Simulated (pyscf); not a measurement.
PH₃ + H₂O -> HO–PH₂ + H₂, a four-centre exchange (singlet surface; H–P, H–O broken, O–P, H–H formed). Optimised with ωB97X-D3(BJ)/def2-SVP in PySCF. Energies in kJ/mol from the separated reactants.

AM1 to PM7: differences of heats of formation from MOPAC, which are fitted to 298 K values and so differ in kind from electronic energies by zero-point and thermal terms. 

Task: In single points AM1 puts the saddle at 311.0 kJ/mol and the reaction energy at -34.2 kJ/mol. Should these be trusted to within a few kcal/mol? Compare with ωB97M-D3(BJ)/def2-TZVP.

Result: ωB97M-D3(BJ)/def2-TZVP gives ΔE‡ = 281.3 kJ/mol and ΔE = +34.0 kJ/mol. AM1 lies 29.7 kJ/mol over it in the barrier and 68.2 kJ/mol under it in the reaction energy, so on this step it does not hold to within 12.6 kJ/mol. ωB97M-D3(BJ)/def2-TZVP has limits of its own. The same reactants have a lower saddle, for a swap of hydrogen atoms between P and O that only gives PH₃ + H₂O back (barrier +236.7 kJ/mol at ωB97M-D3(BJ)/def2-TZVP, against +281.3 kJ/mol here). One saddle was located; it need not be the lowest between these sides.
